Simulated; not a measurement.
Species: HOF2, charge 1, singlet. A triplet may lie lower; no result for it is given here. HOF2+ (SMILES F[OH+]F).
B3LYP-D3(BJ)/def2-TZVP minimum from the program:
```xyz
4

F     -0.0223     1.1178    -0.2910
O      0.1853    -0.0026     0.5040
F     -0.0746    -1.1175    -0.2833
H     -0.6103     0.0182     1.1366
```
Charge +1, spin multiplicity 1.

Hartree-Fock and CCSD(T) correlation energies in hartree. Radicals and triplets start from unrestricted determinants; spin-orbit coupling is neglected. Correlated methods leave the cores frozen. No relativity. The restricted determinant of HF2O+ (F[OH+]F, singlet) is stable towards broken spin symmetry in all three runs, though only barely.

```csv
basis,X,E(HF),"E(corr, CCSD(T))"
cc-pVTZ,3,-273.74070,-0.79567
cc-pVQZ,4,-273.76377,-0.85649
cc-pV5Z,5,-273.77000,withheld
```

Question: Fit E(corr) = E∞ + A/X³ to X = 3 and 4, predict X = 5, and compare with the run.

Answer: A = (-0.79567 - (-0.85649))/(1/27 - 1/64) = 2.8405; E∞ = -0.85649 - A/64 = -0.90087; at X = 5, E∞ + A/125 = -0.87815. The run gave -0.87922, 1.07 mEh below the prediction. The same form on X = 4 and 5 gives E∞ = -0.90307, 2.20 mEh below the first estimate.
